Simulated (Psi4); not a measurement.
# CH5B (BH2Me): B3LYP/def2-TZVPD (sweep point 4)

What is the vertical ionisation energy of CH5B (BH2Me) at B3LYP/def2-TZVPD (sweep point 4)? 

The results are computed with Psi4 1.11.

## (1) Starting point

CH5B: 7 atoms, total charge 0, spin state singlet. As SMILES, `[H]B([H])C`. The coordinates come from a GFN2-xTB relaxation.

Bond lengths: B1–C4 1.565 Å, B1–H2 1.170 Å, B1–H3 1.170 Å, C4–H5 1.093 Å, C4–H6 1.087 Å, C4–H7 1.088 Å. Angles: B1–C4–H5 107.0°, B1–C4–H6 114.5°, B1–C4–H7 113.9°, H2–B1–C4 120.0°, H3–B1–C4 120.6°, H5–C4–H6 106.4°, H5–C4–H7 105.8°, H6–C4–H7 108.6°, H2–B1–H3 119.4°.

## (2) A single-point energy at B3LYP/def2-TZVPD (sweep point 4)

run.py

```python
import psi4

psi4.set_memory(1600000000)
psi4.set_num_threads(1)
psi4.set_output_file('run.log', False)

molecule = psi4.geometry("""
B      0.444840     0.781100     0.006260
H      1.614940     0.782320     0.008990
H     -0.129680     1.798100    -0.061390
C     -0.337160    -0.573970     0.039720
H     -0.405600    -0.929380    -0.991140
H     -1.358290    -0.496260     0.405500
H      0.170950    -1.361910     0.592050
symmetry c1
""")

psi4.set_options(dict(basis='def2-TZVPD', reference='rks', puream=True, scf_type='pk', dft_radial_points=99, dft_spherical_points=590))

energy_value = psi4.energy('b3lyp')
print(f'total energy {energy_value:.8f} hartree = {energy_value * 27.211386:.5f} eV')
```

Started as:

```console
python run.py
```

run.log:

```text
h
    h
    h

    -----------------------------------------------------------------------

    Memory:     1.5 GiB
    Threads:    1
                ecpint, einsums, f̶o̶r̶t̶e̶, gauxc, gcp, g̶d̶m̶a̶, geometric, g̶p̶u̶_̶d̶f̶c̶c̶,
                i̶n̶t̶e̶g̶r̶a̶t̶o̶r̶x̶x̶, i̶p̶i̶, libefp, m̶d̶i̶, m̶p̶2̶d̶, m̶r̶c̶c̶, ooo,
                o̶p̶e̶n̶f̶e̶r̶m̶i̶o̶n̶p̶s̶i̶4̶, pcmsolver, p̶s̶i̶4̶f̶o̶c̶k̶c̶i̶, p̶s̶i̶x̶a̶s̶,
                p̶y̶e̶i̶n̶s̶u̶m̶s̶, r̶e̶s̶p̶, s̶i̶m̶i̶n̶t̶, s̶n̶s̶m̶p̶2̶,
                v̶2̶r̶d̶m̶_̶c̶a̶s̶s̶c̶f̶

   => Loading Basis Set <=

    Name: DEF2-TZVPD
    Role: ORBITAL
    Keyword: BASIS

         ---------------------------------------------------------
                                   SCF
                              RKS Reference
                        1 Threads,   1525 MiB Core
         ---------------------------------------------------------

  ==> Geometry <==

    Molecular point group: c1
    Full point group: C1

    Geometry (in Angstrom), charge = 0, multiplicity = 1:

       Center              X                  Y                   Z               Mass
    ------------   -----------------  -----------------  -----------------  -----------------
         B            0.418352357623     0.727514911999    -0.011538085991    11.009305360000
         H            1.588452357623     0.728734911999    -0.008808085991     1.007825032230
         H           -0.156167642377     1.744514911999    -0.079188085991     1.007825032230
         C           -0.363647642377    -0.627555088001     0.021921914009    12.000000000000
         H           -0.432087642377    -0.982965088001    -1.008938085991     1.007825032230
         H           -1.384777642377    -0.549845088001     0.387701914009     1.007825032230
         H            0.144462357623    -1.415495088001     0.574251914009     1.007825032230

  Running in c1 symmetry.

  Rotational constants: A =      3.27928  B =      0.71524  C =      0.65622 [cm^-1]
  Rotational constants: A =  98310.30858  B =  21442.32878  C =  19672.97864 [MHz]
  Nuclear repulsion =   31.931012594416508

  Charge       = 0
  Multiplicity = 1
  Electrons    = 16
  Nalpha       = 8
  Nbeta        = 8

  ==> Algorithm <==

  SCF Algorithm Type is PK.
  DIIS enabled.
  MOM disabled.
  Fractional occupation disabled.
  Guess Type is SAD.
  Energy threshold   = 1.00e-06
  Density threshold  = 1.00e-06
  Integral threshold = 1.00e-12

  ==> Primary Basis <==

  Basis Set: DEF2-TZVPD
    Blend: DEF2-TZVPD
    Number of shells: 51
    Number of basis functions: 119
    Number of Cartesian functions: 131
    Spherical Harmonics?: true
    Max angular momentum: 3

  ==> DFT Potential <==

   => LibXC <=

    Version 7.1.2

   => Composite Functional: B3LYP <=

    B3LYP Hyb-GGA Exchange-Correlation Functional

    Deriv               =              1
    GGA                 =           TRUE
    Meta                =          FALSE

    Exchange Hybrid     =           TRUE
    MP2 Hybrid          =          FALSE

   => Exchange Functionals <=

    0.0800   Slater exchange
    0.7200         Becke 88

   => Exact (HF) Exchange <=

    0.2000               HF

   => Correlation Functionals <=

    0.1900   Vosko, Wilk & Nusair (VWN5_RPA)
    0.8100   Lee, Yang & Parr

   => LibXC Density Thresholds  <==

    XC_HYB_GGA_XC_B3LYP:  1.00E-15

   => Molecular Quadrature <=

    Radial Scheme          =       TREUTLER
    Pruning Scheme         =           NONE
    Nuclear Scheme         =       TREUTLER

    Blocking Scheme        =         OCTREE
    BS radius alpha        =              1
    Pruning alpha          =              1
    Radial Points          =             99
    Spherical Points       =            590
    Total Points           =         392744
    Total Blocks           =           2812
    Max Points             =            256
    Max Functions          =            119
    Weights Tolerance      =       1.00E-15

  ==> Integral Setup <==

  Using in-core PK algorithm.
   Calculation information:
      Number of atoms:                   7
      Number of AO shells:              51
      Number of primitives:             79
      Number of atomic orbitals:       131
      Number of basis functions:       119

      Integral cutoff                 1.00e-12
      Number of threads:                 1

  Performing in-core PK
  Using 50986740 doubles for integral storage.
  We computed 877223 shell quartets total.
  Whereas there are 879801 unique shell quartets.

  ==> DiskJK: Disk-Based J/K Matrices <==

    J tasked:                  Yes
    K tasked:                  Yes
    wK tasked:                  No
    Memory [MiB]:             1029
    Schwarz Cutoff:          1E-12

  Cached 8.4% of DFT collocation blocks in 0.109 [GiB].

  Minimum eigenvalue in the overlap matrix is 3.2783501615E-05.
  Reciprocal condition number of the overlap matrix is 3.1097185114E-06.
    Using symmetric orthogonalization.

  ==> Pre-Iterations <==

  SCF Guess: Superposition of Atomic Densities via on-the-fly atomic UHF (no occupation information).

   -------------------------
    Irrep   Nso     Nmo
   -------------------------
     A        119     119
   -------------------------
    Total     119     119
   -------------------------

  ==> Iterations <==

                        Total Energy        Delta E     RMS |[F,P]|

   @RKS iter SAD:   -65.28807346484732   -6.52881e+01   0.00000e+00
   @RKS iter   1:   -65.66896603034510   -3.80893e-01   6.50261e-03 DIIS/ADIIS
   @RKS iter   2:   -65.54698083342296    1.21985e-01   7.06044e-03 DIIS/ADIIS
   @RKS iter   3:   -65.97204823988849   -4.25067e-01   4.46326e-04 DIIS/ADIIS
   @RKS iter   4:   -65.97363005310166   -1.58181e-03   1.19104e-04 DIIS/ADIIS
   @RKS iter   5:   -65.97375462719299   -1.24574e-04   3.65850e-05 DIIS
   @RKS iter   6:   -65.97376582293242   -1.11957e-05   2.92024e-06 DIIS
   @RKS iter   7:   -65.97376588871515   -6.57827e-08   3.67325e-07 DIIS
  Energy and wave function converged.

  ==> Post-Iterations <==

   Electrons on quadrature grid:
      Ntotal   =   15.9999999734 ; deviation = -2.661e-08

    Orbital Energies [Eh]
    ---------------------

    Doubly Occupied:

       1A    -10.147534     2A     -6.745989     3A     -0.705175
       4A     -0.489841     5A     -0.418730     6A     -0.406157
       7A     -0.338199     8A     -0.328617

    Virtual:

       9A     -0.056192    10A      0.003520    11A      0.031332
      12A      0.064396    13A      0.071791    14A      0.084786
      15A      0.090423    16A      0.097954    17A      0.103508
      18A      0.138008    19A      0.146085    20A      0.148452
      21A      0.159682    22A      0.176264    23A      0.190773
      24A      0.196719    25A      0.213096    26A      0.244085
      27A      0.247895    28A      0.253891    29A      0.271498
      30A      0.288938    31A      0.297045    32A      0.301052
      33A      0.317672    34A      0.330557    35A      0.332969
      36A      0.334659    37A      0.348309    38A      0.353083
      39A      0.373011    40A      0.376646    41A      0.380636
      42A      0.418639    43A      0.433856    44A      0.448019
      45A      0.451319    46A      0.477304    47A      0.482902
      48A      0.521974    49A      0.543177    50A      0.603614
      51A      0.634068    52A      0.654975    53A      0.667193
      54A      0.711034    55A      0.718953    56A      0.721706
      57A      0.734395    58A      0.793017    59A      0.883161
      60A      0.907371    61A      0.969183    62A      0.976446
      63A      1.088273    64A      1.109875    65A      1.121769
      66A      1.167499    67A      1.191167    68A      1.204777
      69A      1.333000    70A      1.567417    71A      1.607522
      72A      1.622636    73A      1.725286    74A      1.736484
      75A      1.761655    76A      1.803542    77A      1.807357
      78A      1.871964    79A      1.906320    80A      1.914963
      81A      1.976986    82A      1.990640    83A      1.993448
      84A      2.034575    85A      2.073531    86A      2.165289
      87A      2.233637    88A      2.234790    89A      2.306085
      90A      2.394284    91A      2.415258    92A      2.425036
      93A      2.498621    94A      2.530808    95A      2.553786
      96A      2.669964    97A      2.690600    98A      2.713229
      99A      2.862229   100A      2.900028   101A      2.966837
     102A      3.056617   103A      3.125170   104A      3.133123
     105A      3.224754   106A      3.336733   107A      3.367286
     108A      3.424803   109A      3.647306   110A      3.692063
     111A      3.720280   112A      3.747225   113A      3.814217
     114A      3.854299   115A      4.384614   116A      4.411133
     117A      4.539326   118A     14.832491   119A     22.437212

    Final Occupation by Irrep:
              A
    DOCC [     8 ]
    NA   [     8 ]
    NB   [     8 ]

  @RKS Final Energy:   -65.97376588871515

   => Energetics <=

    Nuclear Repulsion Energy =             31.9310125944165080
    One-Electron Energy =                -150.0237892628719294
    Two-Electron Energy =                  61.3180220890516452
    DFT Exchange-Correlation Energy =      -9.1990113093113717
    Empirical Dispersion Energy =           0.0000000000000000
    VV10 Nonlocal Energy =                  0.0000000000000000
    Total Energy =                        -65.9737658887151497

Computation Completed

Properties will be evaluated at   0.000000,   0.000000,   0.000000 [a0]

Properties computed using the SCF density matrix

 Multipole Moments:

 ------------------------------------------------------------------------------------
     Multipole            Electronic (a.u.)      Nuclear  (a.u.)        Total (a.u.)
 ------------------------------------------------------------------------------------

 L = 1.  Multiply by 2.5417464519 to convert [e a0] to [Debye]
 Dipole X            :          0.5185677           -0.6240675           -0.1054998
 Dipole Y            :          0.9412666           -1.1391485           -0.1978818
 Dipole Z            :          0.0922356           -0.1155367           -0.0233011
 Magnitude           :                                                    0.2254559

 ------------------------------------------------------------------------------------

	total time  =         13 seconds =       0.22 minutes
```

The script printed:

```text
total energy -65.97376589 hartree = -1795.23761 eV
```

Run time: 14 s. Hardware: 1 thread of AMD EPYC 9R45 (Zen 5), shared host; peak memory 0.73 GiB.

[end of part 1 of 2]
